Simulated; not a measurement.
**Molecular dynamics of BH3O**

The input (input.yaml):

```yaml
crystal:
  periodic: [false, false, false]
  atoms:
    - { symbol: B, position_ang: [0.007252, -0.00425, -0.00534] }
    - { symbol: O, position_ang: [-0.013908, -0.143419, 1.362988] }
    - { symbol: H, position_ang: [-0.817577, 0.028367, 1.890761] }
    - { symbol: H, position_ang: [1.078968, 0.228701, -0.682842] }
    - { symbol: H, position_ang: [-1.109899, -0.155903, -0.521041] }
basis:
  gaussian: { orbitals: def2-SVP }
hamiltonian:
  xc: pbe
md:
  timestep: 0.5
  n_steps: 100
  ensemble: nve
  temperature: 1000.0
  initial_velocities: maxwell_boltzmann
  seed: 519129
```

Command:

```bash
$ dft run input.yaml --threads 1 --pin off --max-ram 2048MiB --backend cpu --events-out ev --progress --plain --runs-dir out
```

It goes on from the last frame of an earlier run, with new velocities.

Output, in part (one step line in 4, the closing report, with atoms numbered from 0):

```
md step     0: t =     0.00 fs  T =  1000.0 K  F+E_penalty+E_count = -2766.99927221 eV  E_kin = 0.387780 eV  conserved = -2766.61149222 eV  (21 SCF iters)
md step     4: t =     2.00 fs  T =   800.2 K  F+E_penalty+E_count = -2766.92215902 eV  E_kin = 0.310301 eV  conserved = -2766.61185828 eV  (24 SCF iters)
md step     8: t =     4.00 fs  T =   349.1 K  F+E_penalty+E_count = -2766.74396564 eV  E_kin = 0.135373 eV  conserved = -2766.60859270 eV  (24 SCF iters)
md step    12: t =     6.00 fs  T =   923.9 K  F+E_penalty+E_count = -2766.97047337 eV  E_kin = 0.358280 eV  conserved = -2766.61219347 eV  (23 SCF iters)
md step    16: t =     8.00 fs  T =  1077.0 K  F+E_penalty+E_count = -2767.02873911 eV  E_kin = 0.417640 eV  conserved = -2766.61109942 eV  (25 SCF iters)
md step    20: t =    10.00 fs  T =   930.3 K  F+E_penalty+E_count = -2766.97084432 eV  E_kin = 0.360735 eV  conserved = -2766.61010957 eV  (25 SCF iters)
md step    24: t =    12.00 fs  T =  1060.7 K  F+E_penalty+E_count = -2767.02177775 eV  E_kin = 0.411332 eV  conserved = -2766.61044574 eV  (26 SCF iters)
md step    28: t =    14.00 fs  T =  1258.3 K  F+E_penalty+E_count = -2767.09997450 eV  E_kin = 0.487956 eV  conserved = -2766.61201808 eV  (26 SCF iters)
md step    32: t =    16.00 fs  T =   777.4 K  F+E_penalty+E_count = -2766.91268735 eV  E_kin = 0.301458 eV  conserved = -2766.61122957 eV  (26 SCF iters)
md step    36: t =    18.00 fs  T =   338.8 K  F+E_penalty+E_count = -2766.74067416 eV  E_kin = 0.131376 eV  conserved = -2766.60929833 eV  (25 SCF iters)
md step    40: t =    20.00 fs  T =   720.9 K  F+E_penalty+E_count = -2766.89127666 eV  E_kin = 0.279564 eV  conserved = -2766.61171223 eV  (25 SCF iters)
md step    44: t =    22.00 fs  T =   810.7 K  F+E_penalty+E_count = -2766.92515560 eV  E_kin = 0.314372 eV  conserved = -2766.61078325 eV  (25 SCF iters)
md step    48: t =    24.00 fs  T =   844.8 K  F+E_penalty+E_count = -2766.93784549 eV  E_kin = 0.327586 eV  conserved = -2766.61025932 eV  (26 SCF iters)
md step    52: t =    26.00 fs  T =  1131.5 K  F+E_penalty+E_count = -2767.04945483 eV  E_kin = 0.438787 eV  conserved = -2766.61066807 eV  (25 SCF iters)
md step    56: t =    28.00 fs  T =  1379.2 K  F+E_penalty+E_count = -2767.14683523 eV  E_kin = 0.534817 eV  conserved = -2766.61201786 eV  (25 SCF iters)
md step    60: t =    30.00 fs  T =  1015.8 K  F+E_penalty+E_count = -2767.00424863 eV  E_kin = 0.393913 eV  conserved = -2766.61033560 eV  (24 SCF iters)
md step    64: t =    32.00 fs  T =   784.4 K  F+E_penalty+E_count = -2766.91492645 eV  E_kin = 0.304183 eV  conserved = -2766.61074324 eV  (24 SCF iters)
md step    68: t =    34.00 fs  T =   680.6 K  F+E_penalty+E_count = -2766.87468104 eV  E_kin = 0.263907 eV  conserved = -2766.61077374 eV  (25 SCF iters)
md step    72: t =    36.00 fs  T =   541.3 K  F+E_penalty+E_count = -2766.82039151 eV  E_kin = 0.209921 eV  conserved = -2766.61047047 eV  (22 SCF iters)
md step    76: t =    38.00 fs  T =   565.9 K  F+E_penalty+E_count = -2766.82944038 eV  E_kin = 0.219439 eV  conserved = -2766.61000132 eV  (24 SCF iters)
md step    80: t =    40.00 fs  T =   921.2 K  F+E_penalty+E_count = -2766.96802041 eV  E_kin = 0.357228 eV  conserved = -2766.61079192 eV  (25 SCF iters)
md step    84: t =    42.00 fs  T =  1194.5 K  F+E_penalty+E_count = -2767.07466505 eV  E_kin = 0.463199 eV  conserved = -2766.61146585 eV  (25 SCF iters)
md step    88: t =    44.00 fs  T =  1106.3 K  F+E_penalty+E_count = -2767.03968604 eV  E_kin = 0.429014 eV  conserved = -2766.61067211 eV  (25 SCF iters)
md step    92: t =    46.00 fs  T =   910.5 K  F+E_penalty+E_count = -2766.96428387 eV  E_kin = 0.353058 eV  conserved = -2766.61122587 eV  (24 SCF iters)
md step    96: t =    48.00 fs  T =   594.6 K  F+E_penalty+E_count = -2766.84063327 eV  E_kin = 0.230584 eV  conserved = -2766.61004977 eV  (26 SCF iters)
md step   100: t =    50.00 fs  T =   616.8 K  F+E_penalty+E_count = -2766.84968793 eV  E_kin = 0.239167 eV  conserved = -2766.61052072 eV  (23 SCF iters)
Total energy: -2766.84971497 eV, -101.6798515870 hartree
Atom 0 at    -0.064672    -0.027240    -0.012847 Å, force     3.532076     0.250489     1.282970 eV/Å
Atom 1 at     0.030301    -0.111805     1.364449 Å, force    -2.368554     0.046350    -0.684809 eV/Å
Atom 2 at    -0.915250    -0.173678     1.662767 Å, force     0.644628    -0.162196     0.493911 eV/Å
Atom 3 at     1.219152     0.176763    -0.256828 Å, force    -1.857154    -0.242742    -1.037146 eV/Å
Atom 4 at    -1.082766    -0.157148    -0.661755 Å, force     0.049004     0.108098    -0.054925 eV/Å
Dipole moment:    -0.398916    -0.030999     0.122323 e Å
```

All steps were run. The conserved energy stayed within 0.58 meV per atom of its start (net change 0.19 meV per atom), so the integration is sound. A run of 0.05 ps of so small a system gives no equilibrium averages.

The same pairs are bonded in the first frame and the last. Pairs count as bonded within 1.25 times the sum of covalent radii (0.12 Å more for H–H).

Last frame:

```xyz
5
Properties=species:S:1:pos:R:3
B -0.065 -0.027 -0.013
O 0.030 -0.112 1.364
H -0.915 -0.174 1.663
H 1.219 0.177 -0.257
H -1.083 -0.157 -0.662
```

Run time: 45 s on 1 thread of Arm Neoverse V2, on a shared host, peak memory 0.08 GiB.
